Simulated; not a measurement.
# Relaxing Zn3Sn

Theory: DFT PBE, scalar-relativistic, plane waves, PAW. Cutoff 420 eV, Γ-centred k mesh, Gaussian smearing, no spin polarisation in the final step.

Zn3Sn was placed on the AlF3 structure type (R-3c, No. 167), with Sn in place of Al, Zn in place of F, at a guessed volume.

```
Zn Sn
1.0
     3.03587    1.75276    5.10901
    -3.03587    1.75276    5.10901
     0.00000   -3.50552    5.10901
Zn Sn
6 2
Direct
  0.17750 0.32250 0.75000
  0.75000 0.17750 0.32250
  0.32250 0.75000 0.17750
  0.82250 0.67750 0.25000
  0.25000 0.82250 0.67750
  0.67750 0.25000 0.82250
  0.50000 0.50000 0.50000
  0.00000 0.00000 0.00000
```

Cell and atoms relax at zero pressure; the relaxation can't lower the symmetry of the start. After a coarse first stage the cell is made exact in the group found at 0.06 Å.

Energies over the elements count from the elements' standard structures at the same level, with no empirical corrections.

Problem. Describe the relaxed structure.

Solution. It keeps R-3c (No. 167), but not the shape of the type it started on. Conventional cell: a = 6.890 Å, c = 11.108 Å. Around Zn lie 4 Zn at 2.70–2.74 Å, 2 Sn at 2.89 Å, 2 Sn at 3.19 Å and 4 Zn at 3.31 Å; Sn has 6 Zn at 2.89 Å and 6 Zn at 3.19 Å.

```cif
data_structure
_symmetry_space_group_name_H-M 'R-3c:H'
_symmetry_Int_Tables_number 167
_cell_length_a 6.8898
_cell_length_b 6.8898
_cell_length_c 11.1077
_cell_angle_alpha 90.000
_cell_angle_beta 90.000
_cell_angle_gamma 120.000
_cell_volume 456.63
loop_
_atom_site_label
_atom_site_type_symbol
_atom_site_symmetry_multiplicity
_atom_site_Wyckoff_symbol
_atom_site_fract_x
_atom_site_fract_y
_atom_site_fract_z
_atom_site_occupancy
Zn1 Zn 18 e 0.55990 0.66667 0.41667 1
Sn1 Sn 6 b 0.33333 0.66667 0.16667 1
```

Problem. What are its volume, energy, density and gap?

Solution. The volume per atom is 19.03 Å³. The density is 6.87 g/cm³ and the energy over the elements is 0.10 eV/atom. The gap on the 9×9×9 mesh is 0 eV (a metal).

The final run used a 9×9×9 mesh on its 8-atom cell and 0.10 eV smearing. For metals, differences of a few meV/atom aren't resolved. A structure relaxed within its symmetry needn't be a true minimum.

Run times: 5 timed runs behind this (inputs of 2 to 8 atoms) took 6.6 s to 10 min of wall time each (median 20 s), on one thread (processor not recorded). Of these: PBE single point, 20 s; PBE cell relaxation (2 runs), 4.4 to 10 min each. The times give a sense of scale, and aren't a controlled comparison. The program was a development build.
